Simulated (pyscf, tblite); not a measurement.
## Routes from `[BH3]` + `[CH2]=[O]`

Candidate steps break at most two bonds and form at most two. Each was searched with GFN2-xTB (tblite) first. Optimised with ωB97X-D3(BJ)/def2-SVP in PySCF. MP2 and CC: frozen core, UHF for open shells. ΔMP2 is the change of the MP2 total energy from the triple- to the quadruple-zeta basis. Energies: CCSD(T)/def2-TZVPP + ΔMP2(QZVPP), kJ/mol, from the separated reactants, singlet surface; ΔG‡ with ideal gas, 1 atm, RRHO with modes under 100 cm⁻¹ raised to 100, one conformer, R ln 2 for chiral ones without a mode under 150 cm⁻¹.

```csv
products,type,ΔE‡,ΔE,ΔG‡ 298 K,ΔG‡ 900 K,ν‡ (cm⁻¹)
BH₃ + H₂C=O,four-centre exchange,36.6,0.0,83.9,173.1,395i
BH₃ + :HC–OH [singlet],concerted two-bond exchange,309.2,+215.1,337.9,413.4,1582i
```

Candidates for which no direct saddle was found, with how the search ended (this doesn't prove that none exists):
- BH + H₃C–OH: search ended on a saddle between other species
- H₂B–O–CH: + H₂: search ended on a saddle between other species
- H₂B–O–CH₃: search ended without exactly one imaginary mode
- H₂B–OH + CH₂: search ended on a saddle between other species
- H₂B–CH₂–OH: search ended on a saddle between other species

Plain bond fissions and candidates not yet searched are not listed, and one of them may be faster. Each barrier is that of the saddle found; lower ones may exist. The CCSD(T) − MP2 part came from the unnamed code, without density fitting, on the same reference. The largest closed-shell T1 diagnostic is 0.031, which may signal static correlation.
